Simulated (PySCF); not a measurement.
Gas-phase reaction: 2 AlH + 4 OH + O2 → 2 Al(OH)3

Computed with PySCF and rigid-rotor harmonic-oscillator thermochemistry at 1 bar. † marks an energy on the PBE0/def2-TZVP geometry and frequencies. CCSD(T) freezes the core. Open shells (unrestricted): OH (multiplicity 2), O2 (multiplicity 3); the rest are closed-shell singlets. Spin-orbit splitting is ignored; it lowers the true energy and changes the entropy of OH. Al(OH)3: computed as isolated molecules; such fragments, hydroxides, amides, oligomers or adducts are transient or little studied in the gas. CCSD(T) isn't extrapolated to the basis-set limit.

PBE0/def2-SVP† gives ΔH°(298 K) = -2461 kJ.

Task: What do M06-2X/def2-TZVP†, CCSD(T)/def2-TZVPP†, ωB97M-V/def2-TZVP† give?

Result: M06-2X/def2-TZVP†: -2622 kJ; CCSD(T)/def2-TZVPP†: -2551 kJ; ωB97M-V/def2-TZVP†: -2559 kJ. For scale, ΔH°(298 K) is -2461 kJ at this level, -2559 kJ at ωB97M-V/def2-TZVP†, and runs from -3481 to -1934 kJ over the 20 levels computed.
